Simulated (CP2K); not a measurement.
**USOS-MP2/MIDI (density fitting, minimax 0, ngrids 5, quadrature points 8) run of CH4BN− (SMILES [BH2-]N=C)**

What is the energy difference between two shapes of CH4BN− at USOS-MP2/MIDI (density fitting, minimax 0, ngrids 5, quadrature points 8)? 

The calculation is run with CP2K 2026.2.

1 further run of the same task is left out (set aside as unsound or not needed).

**1. The structure to begin with**

The species is CH4BN− (7 atoms), meant as a doublet with charge -1. SMILES: `[BH2-]N=C`. Geometry: relaxed at GFN2-xTB.

Bond lengths: B1–N2 1.382 Å, N2–C3 1.318 Å, B1–H4 1.209 Å, B1–H5 1.229 Å, C3–H6 1.094 Å, C3–H7 1.107 Å. Angles: B1–N2–C3 128.2°, N2–B1–H4 118.6°, N2–B1–H5 125.5°, N2–C3–H6 119.5°, N2–C3–H7 125.4°, H4–B1–H5 115.9°, H6–C3–H7 115.1°.

**2. A single-point energy at USOS-MP2/MIDI (density fitting, minimax 0, ngrids 5, quadrature points 8)**

The input, job.inp:

```
&GLOBAL
 PROJECT job
 RUN_TYPE ENERGY
 PRINT_LEVEL MEDIUM
&END GLOBAL

&FORCE_EVAL
 METHOD QUICKSTEP
 &DFT
  BASIS_SET_FILE_NAME ./midi.basis
  POTENTIAL_FILE_NAME POTENTIAL
  AUTO_BASIS RI_AUX LARGE
  SORT_BASIS EXP
  CHARGE -1
  MULTIPLICITY 2
  UNRESTRICTED_KOHN_SHAM T
  ! Quickstep
  &QS
   METHOD GAPW
   EPS_DEFAULT 1.0E-10
  &END QS
  ! real-space grids
  &MGRID
   CUTOFF 220
   REL_CUTOFF 40
   NGRIDS 5
  &END MGRID
  ! isolated system
  &POISSON
   PERIODIC NONE
   POISSON_SOLVER MULTIPOLE
  &END POISSON
  ! SCF settings
  &SCF
   SCF_GUESS ATOMIC
   EPS_SCF 5.0E-07
   MAX_SCF 50
   &OT
    MINIMIZER DIIS
    PRECONDITIONER FULL_ALL
   &END OT
   &OUTER_SCF
    EPS_SCF 5.0E-07
    MAX_SCF 5
   &END OUTER_SCF
  &END SCF
  &XC
   &XC_FUNCTIONAL NONE
   &END XC_FUNCTIONAL
   ! exact exchange
   &HF
    FRACTION 1
    &SCREENING
     EPS_SCHWARZ 1.0E-09
    &END SCREENING
    &MEMORY
     MAX_MEMORY 1050
    &END MEMORY
   &END HF
   ! correlation from orbitals
   &WF_CORRELATION
    &RI_SOS_MP2
     QUADRATURE_POINTS 8
    &END RI_SOS_MP2
    SCALE_S 1.3
    MEMORY 900
    &INTEGRALS
     ERI_METHOD OS
    &END INTEGRALS
    &LOW_SCALING
    &END LOW_SCALING
   &END WF_CORRELATION
  &END XC
  &PRINT
   &MOMENTS
    PERIODIC F
    REFERENCE COM
    MAX_MOMENT 1
   &END MOMENTS
   &MO_CUBES
    NLUMO 3
    NHOMO -1
    WRITE_CUBE F
   &END MO_CUBES
   &HIRSHFELD OFF
   &END HIRSHFELD
  &END PRINT
 &END DFT
 &SUBSYS
  &CELL
   ABC 13.7 12.6 12
   PERIODIC NONE
  &END CELL
  &COORD
   B      6.003700     6.361450     5.459025
   N      6.917690     5.507140     6.046575
   C      8.017550     5.816250     6.703055
   H      4.985400     5.895390     5.002435
   H      6.141780     7.576660     5.333695
   H      8.714600     5.023340     6.989895
   H      8.322800     6.838690     6.997565
  &END COORD
  &KIND B
   BASIS_SET MIDI
   POTENTIAL ALL
  &END KIND
  &KIND N
   BASIS_SET MIDI
   POTENTIAL ALL
  &END KIND
  &KIND C
   BASIS_SET MIDI
   POTENTIAL ALL
  &END KIND
  &KIND H
   BASIS_SET MIDI
   POTENTIAL ALL
  &END KIND
 &END SUBSYS
&END FORCE_EVAL
```

Command:

```bash
OMP_NUM_THREADS=1 cp2k.psmp job.inp > job.out
```

Standard output:

```text
CP2K| version string:                                       CP2K version 2026.2
 CP2K| Input file name                                                   job.inp

 GLOBAL| Basis set file name                                        ./midi.basis
 GLOBAL| Potential file name                                           POTENTIAL
 GLOBAL| Coordinate file name                                      __STD_INPUT__
 GLOBAL| Method name                                                        CP2K
 GLOBAL| Project name                                                        job
 GLOBAL| Run type                                                         ENERGY
 GLOBAL| FFT library                                                       FFTW3
 GLOBAL| Diagonalization library                                       ScaLAPACK
 GLOBAL| Global print level                                               MEDIUM
 GLOBAL| Total number of message passing processes                             1
 GLOBAL| Number of threads for this process                                    1
 GLOBAL| CPU model name                                                  UNKNOWN

 CELL| Volume [angstrom^3]:                                          2071.440000
 CELL| Vector a [angstrom]:      13.700     0.000     0.000   |a| =    13.700000
 CELL| Vector b [angstrom]:       0.000    12.600     0.000   |b| =    12.600000
 CELL| Vector c [angstrom]:       0.000     0.000    12.000   |c| =    12.000000
 CELL| Angle (b,c), alpha [degree]:                                    90.000000
 CELL| Angle (a,c), beta  [degree]:                                    90.000000
 CELL| Angle (a,b), gamma [degree]:                                    90.000000
 CELL| Numerically orthorhombic:                                             YES
 CELL| Periodicity                                                          NONE

 GENERATE|  Preliminary Number of Bonds generated:                             0
 GENERATE|  Achieved consistency in connectivity generation.

 PW_GRID| Information for grid number                                          1
 PW_GRID| Cutoff [a.u.]                                                     17.0
 PW_GRID| spherical cutoff:                                                   NO
 PW_GRID|   Bounds   1              0      49                Points:          50
 PW_GRID|   Bounds   2              0      49                Points:          50
 PW_GRID|   Bounds   3              0      49                Points:          50
 PW_GRID| Volume element (a.u.^3)  0.1118         Volume (a.u.^3)     13978.7702
 PW_GRID| Grid span                                                    HALFSPACE

 DFT| Spin unrestricted (spin-polarized) Kohn-Sham calculation               UKS
 DFT| Multiplicity                                                             2
 DFT| Number of spin states                                                    2
 DFT| Charge                                                                  -1
 DFT| Self-interaction correction (SIC)                                       NO
 DFT| Cutoffs: density                                              1.000000E-10
 DFT|          gradient                                             1.000000E-10
 DFT|          tau                                                  1.000000E-10
 DFT|          cutoff_smoothing_range                               0.000000E+00
 DFT| XC density smoothing                                                  NONE
 DFT| XC derivatives                                                          PW

 FUNCTIONAL| NO EXCHANGE-CORRELATION FUNCTIONAL USED.

[... 304 lines left out ...]
  Step     Update method      Time    Convergence         Total energy    Change
[... 4 lines left out ...]
  Decoupling Energy:                                               0.0492293088
[... 3 lines left out ...]
  Decoupling Energy:                                               0.0498520659
[... 3 lines left out ...]
  Decoupling Energy:                                               0.0501484427
[... 3 lines left out ...]
  Decoupling Energy:                                               0.0503123165
[... 3 lines left out ...]
  Decoupling Energy:                                               0.0503784581
[... 3 lines left out ...]
  Decoupling Energy:                                               0.0503744852
[... 3 lines left out ...]
  Decoupling Energy:                                               0.0503892785
[... 3 lines left out ...]
  Decoupling Energy:                                               0.0503975106
[... 3 lines left out ...]
  Decoupling Energy:                                               0.0503978822
[... 3 lines left out ...]
  Decoupling Energy:                                               0.0504007000
[... 3 lines left out ...]
  Decoupling Energy:                                               0.0504012299
[... 3 lines left out ...]
  Decoupling Energy:                                               0.0504008572
[... 3 lines left out ...]
  Decoupling Energy:                                               0.0504009114
[... 3 lines left out ...]
  Decoupling Energy:                                               0.0504009435
[... 3 lines left out ...]
  Decoupling Energy:                                               0.0504009332
[... 3 lines left out ...]
  Decoupling Energy:                                               0.0504009191
[... 13 lines left out ...]
  Core Hamiltonian energy:                                    -18.45997684279664
[... 1 line left out ...]
  Exchange-correlation energy:                                  0.00000000000000
[... 5 lines left out ...]
  Total energy:                                              -118.55322965572014
[... 2 lines left out ...]
  outer SCF loop converged in   1 iterations or   32 steps
[... 25 lines left out ...]
  Dipole moment [Debye]
[... 25 lines left out ...]
 OT| Eigensolver reached convergence in 125 iterations
[... 25 lines left out ...]
  MINIMAX_INFO| Minimax params (time grid, scaled):  Weights           Abscissas
[... 75 lines left out ...]
  RPA_LOW_SCALING_INFO| Info for time point   1
     Execution time (s):                                                     0.1
     Occupancy of D occ:                                      1.2E+03 / 100.000%
     Occupancy of D virt:                                     1.2E+03 / 100.000%
     Occupancy of 3c ints:                                    3.2E+05 /  99.960%
     Occupancy of M occ:                                      3.2E+05 / 100.000%
     Occupancy of M virt:                                     3.2E+05 / 100.000%

  RPA_LOW_SCALING_INFO| Info for time point   2
     Execution time (s):                                                     0.1
     Occupancy of D occ:                                      1.2E+03 / 100.000%
     Occupancy of D virt:                                     1.2E+03 / 100.000%
     Occupancy of 3c ints:                                    3.2E+05 /  99.960%
     Occupancy of M occ:                                      3.2E+05 / 100.000%
     Occupancy of M virt:                                     3.2E+05 / 100.000%

  RPA_LOW_SCALING_INFO| Info for time point   3
     Execution time (s):                                                     0.1
     Occupancy of D occ:                                      1.2E+03 / 100.000%
     Occupancy of D virt:                                     1.2E+03 / 100.000%
     Occupancy of 3c ints:                                    3.2E+05 /  99.960%
     Occupancy of M occ:                                      3.2E+05 / 100.000%
     Occupancy of M virt:                                     3.2E+05 / 100.000%

  RPA_LOW_SCALING_INFO| Info for time point   4
     Execution time (s):                                                     0.1
     Occupancy of D occ:                                      1.2E+03 / 100.000%
     Occupancy of D virt:                                     1.2E+03 / 100.000%
     Occupancy of 3c ints:                                    3.2E+05 /  99.960%
     Occupancy of M occ:                                      3.2E+05 / 100.000%
     Occupancy of M virt:                                     3.2E+05 / 100.000%

  RPA_LOW_SCALING_INFO| Info for time point   5
     Execution time (s):                                                     0.1
     Occupancy of D occ:                                      1.2E+03 / 100.000%
     Occupancy of D virt:                                     1.2E+03 / 100.000%
     Occupancy of 3c ints:                                    3.2E+05 /  99.960%
     Occupancy of M occ:                                      3.2E+05 / 100.000%
     Occupancy of M virt:                                     3.2E+05 / 100.000%

  RPA_LOW_SCALING_INFO| Info for time point   6
     Execution time (s):                                                     0.1
     Occupancy of D occ:                                      1.2E+03 / 100.000%
     Occupancy of D virt:                                     1.2E+03 / 100.000%
     Occupancy of 3c ints:                                    3.2E+05 /  99.960%
     Occupancy of M occ:                                      3.2E+05 / 100.000%
     Occupancy of M virt:                                     3.2E+05 / 100.000%

  RPA_LOW_SCALING_INFO| Info for time point   7
     Execution time (s):                                                     0.1
     Occupancy of D occ:                                      1.2E+03 / 100.000%
     Occupancy of D virt:                                     1.2E+03 / 100.000%
     Occupancy of 3c ints:                                    3.2E+05 /  99.960%
     Occupancy of M occ:                                      3.2E+05 / 100.000%
     Occupancy of M virt:                                     3.2E+05 / 100.000%

  RPA_LOW_SCALING_INFO| Info for time point   8
     Execution time (s):                                                     0.1
     Occupancy of D occ:                                      1.2E+03 / 100.000%
     Occupancy of D virt:                                     1.2E+03 / 100.000%
     Occupancy of 3c ints:                                    3.2E+05 /  99.960%
     Occupancy of M occ:                                      3.2E+05 / 100.000%
     Occupancy of M virt:                                     3.2E+05 / 100.000%

  Total MP2 Time=                                                       1.942498
  MP2 Energy SO component (singlet) =                          -0.18759395552484
  Scaling factor SO                 =                           1.30000000000000
  Second order perturbation energy  =                          -0.24387214218229

 ENERGY| Total FORCE_EVAL ( QS ) energy [hartree]           -118.797101797902428

 MEMORY| Estimated peak process memory [MiB]                                 747

 -------------------------------------------------------------------------------
 ----                             MULTIGRID INFO                            ----
 -------------------------------------------------------------------------------
 count for grid        1:           6550          cutoff [a.u.]          110.00
 count for grid        2:           1569          cutoff [a.u.]           36.67
 count for grid        3:           1038          cutoff [a.u.]           12.22
 count for grid        4:            131          cutoff [a.u.]            4.07
 count for grid        5:              0          cutoff [a.u.]            1.36
 total gridlevel count  :           9288

 -------------------------------------------------------------------------------
 -                                                                             -
 -                                T I M I N G                                  -
 -                                                                             -
 -------------------------------------------------------------------------------
 SUBROUTINE                       CALLS  ASD         SELF TIME        TOTAL TIME
                                MAXIMUM       AVERAGE  MAXIMUM  AVERAGE  MAXIMUM
 CP2K                                 1  1.0    0.029    0.029   23.023   23.023
 qs_energies                          1  2.0    0.000    0.000   22.590   22.590
 scf_env_do_scf                       1  3.0    0.000    0.000   18.856   18.856
 scf_env_do_scf_inner_loop           32  4.0    0.002    0.002   17.671   17.671
 fft_wrap_pw1pw2                    781  9.3    0.010    0.010   13.962   13.962
 fft_wrap_pw1pw2_110                261 10.1    0.100    0.100   12.858   12.858
 qs_ks_update_qs_env                 33  5.0    0.000    0.000   10.868   10.868
 rebuild_ks_matrix                   32  6.0    0.000    0.000   10.866   10.866
 qs_ks_build_kohn_sham_matrix        32  7.0    0.005    0.005   10.866   10.866
 fft3d_s                            782 11.3    7.844    7.844    7.856    7.856
 qs_rho_update_rho_low               33  5.0    0.000    0.000    7.781    7.781
 calculate_rho_elec                  66  6.0    0.335    0.335    7.771    7.771
 density_rs2pw                       66  7.0    0.004    0.004    7.076    7.076
 pw_gather_s                        427 10.6    4.918    4.918    4.918    4.918
 sum_up_and_integrate                32  8.0    0.000    0.000    4.763    4.763
 -------------------------------------------------------------------------------

 -------------------------------------------------------------------------------
```

Wall time 23 s (1 thread of Arm Neoverse V1, shared host); peak memory 0.73 GiB.

(Continued in part 2 of 2.)
